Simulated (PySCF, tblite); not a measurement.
# C₄H₉NO: tautomers, part 4 of 4

tblite 0.8.0 and PySCF 2.14.0. Atoms count from 0.

## Step 32: Single point (C4H9NO, C=C(O)N(C)C): PBE0-D3(BJ)/cc-pVDZ

Geometry: PBE0-D3(BJ)/def2-SVP.

Job settings and geometry (Å):

```
{"job": {"kind": "sp", "xc": "PBE0", "basis": "cc-pVDZ", "d3": "d3bj", "grid": 2}, "charge": 0, "multiplicity": 1}
C      1.734527     0.840756    -0.489414
C      0.949211    -0.205172    -0.144570
O      1.408635    -1.479396    -0.114263
N     -0.367608    -0.133573     0.246226
C     -1.265966    -1.224733    -0.046287
C     -0.968220     1.165265     0.354807
H      2.802246     0.684077    -0.652398
H      1.347483     1.851752    -0.587919
H      2.289893    -1.481259    -0.500426
H     -1.744240    -1.124621    -1.042041
H     -2.064684    -1.259180     0.711043
H     -0.723148    -2.175292    -0.018043
H     -0.315214     1.837077     0.931115
H     -1.926354     1.076681     0.887325
H     -1.165473     1.639002    -0.629000
```

Log:

```text
coarse grid: 12072 points
cycle   1  E = -287.3878995431  dE =  8.065e-01  |g| = 6.185e-01  |ddm| = 6.869e+00
cycle   2  E = -287.3521348472  dE =  3.576e-02  |g| = 7.643e-01  |ddm| = 1.984e+00
cycle   3  E = -287.4674869794  dE = -1.154e-01  |g| = 8.363e-02  |ddm| = 1.046e+00
cycle   4  E = -287.4689219326  dE = -1.435e-03  |g| = 3.031e-02  |ddm| = 1.638e-01
cycle   5  E = -287.4691234001  dE = -2.015e-04  |g| = 9.374e-03  |ddm| = 5.019e-02
cycle   6  E = -287.4691404088  dE = -1.701e-05  |g| = 3.142e-03  |ddm| = 1.553e-02
cycle   7  E = -287.4691425976  dE = -2.189e-06  |g| = 7.565e-04  |ddm| = 4.966e-03
final grid: 115384 points
cycle   8  E = -287.4774335345  dE = -2.949e-05  |g| = 8.956e-03  |ddm| = 5.949e-02
cycle   9  E = -287.4774219370  dE =  1.160e-05  |g| = 1.169e-02  |ddm| = 3.226e-02
cycle  10  E = -287.4774530593  dE = -3.112e-05  |g| = 1.413e-03  |ddm| = 1.746e-02
cycle  11  E = -287.4774534654  dE = -4.061e-07  |g| = 1.163e-04  |ddm| = 2.098e-03
cycle  12  E = -287.4774534676  dE = -2.193e-09  |g| = 6.647e-05  |ddm| = 2.515e-04
converged SCF energy = -287.4774534676
```

It took 4.7 s on 1 thread of Arm Neoverse V1, shared host; peak memory 0.56 GiB.

## Step 33: Tautomers: PBE0-D3(BJ)/cc-pVDZ

This step combines the energies above: geometries from PBE0-D3(BJ)/def2-SVP, zero-point and thermal terms from GFN2-xTB.

Job settings and geometry (Å):

```
{"job": {"kind": "ta", "tautomers": ["C=C(O)N(C)C"], "geom": {"xc": "PBE0", "basis": "def2-SVP", "d3": "d3bj", "grid": 1}, "level": {"xc": "PBE0", "basis": "cc-pVDZ", "d3": "d3bj"}}, "charge": 0, "multiplicity": 1}
C      1.949994    -0.504239     0.070899
C      0.916613     0.567327    -0.207305
O      1.256592     1.687259    -0.541084
N     -0.403591     0.222037    -0.067147
C     -0.883895    -1.070122     0.337939
C     -1.412406     1.223518    -0.302369
H      1.885008    -0.883195     1.102168
H      2.934057    -0.046782    -0.079204
H      1.848175    -1.361351    -0.612368
H     -1.600819    -1.469125    -0.401132
H     -0.064980    -1.791076     0.430596
H     -1.406024    -1.018656     1.311338
H     -0.911038     2.157848    -0.580399
H     -2.019913     1.390665     0.604606
H     -2.091820     0.916834    -1.116833
```

Output (the driver's rows laid out field by field):

```text
tautomers, PBE0-D3(BJ)/cc-pVDZ // PBE0-D3(BJ)/def2-SVP

row 1
  formula                 C4H9NO
  charge                  0
  multiplicity            1
  smiles                  CC(=O)N(C)C
  kept                    yes
  pieces                  1
  point_group             C1
  electronic              0.0
  enthalpy                0.0
  free_energy             0.0
  share_gas               1.0

row 2
  formula                 C4H9NO
  charge                  0
  multiplicity            1
  smiles                  C=C(O)N(C)C
  kept                    yes
  pieces                  1
  point_group             C1
  electronic              110.66
  enthalpy                108.16
  free_energy             109.5
  share_gas               6.553e-20
```

Wall time 9.4 s (1 thread of Arm Neoverse V1, shared host); peak memory 0.56 GiB.

Energies above the first form (kJ/mol, gas phase, 298 K for the thermal columns):

| no. | tautomer | electronic | enthalpy | free energy |
| --- | --- | --- | --- | --- |
| form 0 | CC(=O)N(C)C | 0.0 | 0.0 | 0.0 |
| form 1 | C=C(O)N(C)C | 110.7 | 108.2 | 109.5 |

Shares at 298 K in the gas phase: 0: 100 %, 1: 0 %.

## Step 34: Single point (C4H9NO): PBE-D3(BJ)/def2-TZVP

Geometry: PBE0-D3(BJ)/def2-SVP.

The job, as its differences from that of step 33:

```diff
@@ -1,2 +1,2 @@
-{"job": {"kind": "ta", "tautomers": ["C=C(O)N(C)C"], "geom": {"xc": "PBE0", "basis": "def2-SVP", "d3": "d3bj", "grid": 1}, "level": {"xc": "PBE0", "basis": "cc-pVDZ", "d3": "d3bj"}}, "charge": 0, "multiplicity": 1}
+{"job": {"kind": "sp", "xc": "PBE", "basis": "def2-TZVP", "d3": "d3bj", "grid": 2}, "charge": 0, "multiplicity": 1}
 C      1.949994    -0.504239     0.070899
```

Log:

```text
coarse grid: 12072 points
cycle   1  E = -287.4073249304  dE =  6.074e-01  |g| = 9.849e-01  |ddm| = 2.773e+00
cycle   2  E = -284.7910344431  dE =  2.616e+00  |g| = 3.074e+00  |ddm| = 7.693e+01
cycle   3  E = -287.5215066415  dE = -2.730e+00  |g| = 5.714e-01  |ddm| = 7.684e+01
cycle   4  E = -287.5895961151  dE = -6.809e-02  |g| = 2.679e-01  |ddm| = 7.097e-01
cycle   5  E = -287.6017247635  dE = -1.213e-02  |g| = 1.394e-01  |ddm| = 2.863e-01
cycle   6  E = -287.6055450360  dE = -3.820e-03  |g| = 3.340e-02  |ddm| = 1.214e-01
cycle   7  E = -287.6057977029  dE = -2.527e-04  |g| = 4.526e-03  |ddm| = 3.121e-02
cycle   8  E = -287.6058017061  dE = -4.003e-06  |g| = 1.425e-03  |ddm| = 5.151e-03
final grid: 115384 points
cycle   9  E = -287.5908205592  dE = -7.175e-05  |g| = 1.793e-02  |ddm| = 9.283e-02
cycle  10  E = -287.5904311577  dE =  3.894e-04  |g| = 4.713e-02  |ddm| = 5.153e-02
cycle  11  E = -287.5908723472  dE = -4.412e-04  |g| = 8.237e-03  |ddm| = 4.993e-02
cycle  12  E = -287.5908863527  dE = -1.401e-05  |g| = 8.046e-04  |ddm| = 9.568e-03
cycle  13  E = -287.5908865005  dE = -1.478e-07  |g| = 2.254e-04  |ddm| = 1.066e-03
cycle  14  E = -287.5908865098  dE = -9.312e-09  |g| = 8.712e-05  |ddm| = 3.582e-04
converged SCF energy = -287.5908865098
```

It took 28 s on 1 thread of Arm Neoverse V1, shared host; peak memory 0.51 GiB.

## Step 35: Single point (C₄H₉NO, C=C(O)N(C)C): PBE-D3(BJ)/def2-TZVP

Geometry: PBE0-D3(BJ)/def2-SVP.

Job settings and geometry (Å):

```
{"job": {"kind": "sp", "xc": "PBE", "basis": "def2-TZVP", "d3": "d3bj", "grid": 2}, "charge": 0, "multiplicity": 1}
C      1.734527     0.840756    -0.489414
C      0.949211    -0.205172    -0.144570
O      1.408635    -1.479396    -0.114263
N     -0.367608    -0.133573     0.246226
C     -1.265966    -1.224733    -0.046287
C     -0.968220     1.165265     0.354807
H      2.802246     0.684077    -0.652398
H      1.347483     1.851752    -0.587919
H      2.289893    -1.481259    -0.500426
H     -1.744240    -1.124621    -1.042041
H     -2.064684    -1.259180     0.711043
H     -0.723148    -2.175292    -0.018043
H     -0.315214     1.837077     0.931115
H     -1.926354     1.076681     0.887325
H     -1.165473     1.639002    -0.629000
```

Log:

```text
coarse grid: 12072 points
cycle   1  E = -287.4198005431  dE =  6.324e-01  |g| = 8.265e-01  |ddm| = 2.776e+00
cycle   2  E = -287.1674895036  dE =  2.523e-01  |g| = 1.374e+00  |ddm| = 2.119e+00
cycle   3  E = -287.5594970916  dE = -3.920e-01  |g| = 1.635e-01  |ddm| = 1.540e+00
cycle   4  E = -287.5637144446  dE = -4.217e-03  |g| = 7.781e-02  |ddm| = 1.838e-01
cycle   5  E = -287.5650213496  dE = -1.307e-03  |g| = 1.954e-02  |ddm| = 7.924e-02
cycle   6  E = -287.5650900059  dE = -6.866e-05  |g| = 7.249e-03  |ddm| = 1.634e-02
cycle   7  E = -287.5651008194  dE = -1.081e-05  |g| = 1.098e-03  |ddm| = 5.011e-03
cycle   8  E = -287.5651009382  dE = -1.188e-07  |g| = 8.286e-04  |ddm| = 1.408e-03
final grid: 115384 points
cycle   9  E = -287.5492834661  dE = -1.110e-04  |g| = 1.537e-02  |ddm| = 1.031e-01
cycle  10  E = -287.5491677713  dE =  1.157e-04  |g| = 2.745e-02  |ddm| = 3.256e-02
cycle  11  E = -287.5493312153  dE = -1.634e-04  |g| = 4.692e-03  |ddm| = 2.260e-02
cycle  12  E = -287.5493355620  dE = -4.347e-06  |g| = 9.155e-04  |ddm| = 4.049e-03
cycle  13  E = -287.5493356813  dE = -1.192e-07  |g| = 6.486e-04  |ddm| = 1.268e-03
cycle  14  E = -287.5493357826  dE = -1.013e-07  |g| = 7.968e-05  |ddm| = 5.352e-04
cycle  15  E = -287.5493357840  dE = -1.346e-09  |g| = 2.045e-05  |ddm| = 8.376e-05
converged SCF energy = -287.5493357840
```

Wall time 30 s (1 thread of Arm Neoverse V1, shared host); peak memory 0.51 GiB.

## Step 36: Tautomers: PBE-D3(BJ)/def2-TZVP

This step combines the energies above: geometries from PBE0-D3(BJ)/def2-SVP, zero-point and thermal terms from GFN2-xTB.

Job settings and geometry (Å):

```
{"job": {"kind": "ta", "tautomers": ["C=C(O)N(C)C"], "geom": {"xc": "PBE0", "basis": "def2-SVP", "d3": "d3bj", "grid": 1}, "level": {"xc": "PBE", "basis": "def2-TZVP", "d3": "d3bj"}}, "charge": 0, "multiplicity": 1}
C      1.949994    -0.504239     0.070899
C      0.916613     0.567327    -0.207305
O      1.256592     1.687259    -0.541084
N     -0.403591     0.222037    -0.067147
C     -0.883895    -1.070122     0.337939
C     -1.412406     1.223518    -0.302369
H      1.885008    -0.883195     1.102168
H      2.934057    -0.046782    -0.079204
H      1.848175    -1.361351    -0.612368
H     -1.600819    -1.469125    -0.401132
H     -0.064980    -1.791076     0.430596
H     -1.406024    -1.018656     1.311338
H     -0.911038     2.157848    -0.580399
H     -2.019913     1.390665     0.604606
H     -2.091820     0.916834    -1.116833
```

Output (the driver's rows laid out field by field):

```text
tautomers, PBE-D3(BJ)/def2-TZVP // PBE0-D3(BJ)/def2-SVP

row 1
  formula                 C4H9NO
  charge                  0
  multiplicity            1
  smiles                  CC(=O)N(C)C
  kept                    yes
  pieces                  1
  point_group             C1
  electronic              0.0
  enthalpy                0.0
  free_energy             0.0
  share_gas               1.0

row 2
  formula                 C4H9NO
  charge                  0
  multiplicity            1
  smiles                  C=C(O)N(C)C
  kept                    yes
  pieces                  1
  point_group             C1
  electronic              109.09
  enthalpy                106.59
  free_energy             107.93
  share_gas               1.234e-19
```

Run time: 59 s. Hardware: 1 thread of Arm Neoverse V1, shared host; peak memory 0.51 GiB.

Energies above the first form (kJ/mol, gas phase, 298 K for the thermal columns):

```
   no.     tautomer  electronic  enthalpy  free energy
form 0  CC(=O)N(C)C         0.0       0.0          0.0
form 1  C=C(O)N(C)C       109.1     106.6        107.9
```

Shares at 298 K in the gas phase: 0: 100 %, 1: 0 %.

## Step 37: What came out

The summary covers parts 1 to 4.

| quantity | value |
| --- | --- |
| strongest single infrared mode (GFN2-xTB) | 1725 cm⁻¹, 559 km/mol |
| zero-point energy (GFN2-xTB) | 79.7 kcal/mol |
| rotational constants (main isotopes) | 4.94, 3.43, 2.11 GHz |
| ΔH above the first form, form 0 (PBE0-D3(BJ)/def2-TZVP) | 0.0 kJ/mol |
| ΔH above the first form, form 1 (PBE0-D3(BJ)/def2-TZVP) | 104.1 kJ/mol |
| ΔH above the first form, form 0 (PBE0-D3(BJ)/aug-cc-pVDZ) | 0.0 kJ/mol |
| ΔH above the first form, form 1 (PBE0-D3(BJ)/aug-cc-pVDZ) | 100.7 kJ/mol |
| ΔH above the first form, form 0 (LDA/def2-TZVP) | 0.0 kJ/mol |
| ΔH above the first form, form 1 (LDA/def2-TZVP) | 96.3 kJ/mol |
| ΔH above the first form, form 0 (PBE0-D3(BJ)/def2-SVPD) | 0.0 kJ/mol |
| ΔH above the first form, form 1 (PBE0-D3(BJ)/def2-SVPD) | 104.2 kJ/mol |
| ΔH above the first form, form 0 (PBE0-D3(BJ)/6-31G*) | 0.0 kJ/mol |
| ΔH above the first form, form 1 (PBE0-D3(BJ)/6-31G*) | 127.2 kJ/mol |
| ΔH above the first form, form 0 (M06/def2-TZVP) | 0.0 kJ/mol |
| ΔH above the first form, form 1 (M06/def2-TZVP) | 108.8 kJ/mol |
| ΔH above the first form, form 0 (wB97M-D3(BJ)/def2-TZVP) | 0.0 kJ/mol |
| ΔH above the first form, form 1 (wB97M-D3(BJ)/def2-TZVP) | 102.7 kJ/mol |
| ΔH above the first form, form 0 (PBE0-D3(BJ)/cc-pVDZ) | 0.0 kJ/mol |
| ΔH above the first form, form 1 (PBE0-D3(BJ)/cc-pVDZ) | 108.2 kJ/mol |
| ΔH above the first form, form 0 (PBE-D3(BJ)/def2-TZVP) | 0.0 kJ/mol |
| ΔH above the first form, form 1 (PBE-D3(BJ)/def2-TZVP) | 106.6 kJ/mol |

**Reading.** No mode is imaginary among the 39: a minimum at this level. The strongest single mode, at 1725 cm⁻¹, moves mainly C1 and O2. GFN2-xTB is a fitted tight-binding method: band positions and strengths are rough. Its intensities can rank the bands wrongly. Relaxing lowered the energy by 0.046 eV in 8 steps; the close pair that moved most is C4–H11, from 1.089 to 1.106 Å (PBE0/def2-SVP). At PBE0-D3(BJ)/def2-TZVP the ΔH above the first form runs from 0.0 kJ/mol (form 0) to 104.1 kJ/mol (form 1). At PBE0-D3(BJ)/aug-cc-pVDZ the ΔH above the first form runs from 0.0 kJ/mol (form 0) to 100.7 kJ/mol (form 1). At LDA/def2-TZVP the ΔH above the first form runs from 0.0 kJ/mol (form 0) to 96.3 kJ/mol (form 1). At PBE0-D3(BJ)/def2-SVPD the ΔH above the first form runs from 0.0 kJ/mol (form 0) to 104.2 kJ/mol (form 1). At PBE0-D3(BJ)/6-31G* the ΔH above the first form runs from 0.0 kJ/mol (form 0) to 127.2 kJ/mol (form 1). At M06/def2-TZVP the ΔH above the first form runs from 0.0 kJ/mol (form 0) to 108.8 kJ/mol (form 1). At wB97M-D3(BJ)/def2-TZVP the ΔH above the first form runs from 0.0 kJ/mol (form 0) to 102.7 kJ/mol (form 1). At PBE0-D3(BJ)/cc-pVDZ the ΔH above the first form runs from 0.0 kJ/mol (form 0) to 108.2 kJ/mol (form 1). At PBE-D3(BJ)/def2-TZVP the ΔH above the first form runs from 0.0 kJ/mol (form 0) to 106.6 kJ/mol (form 1).
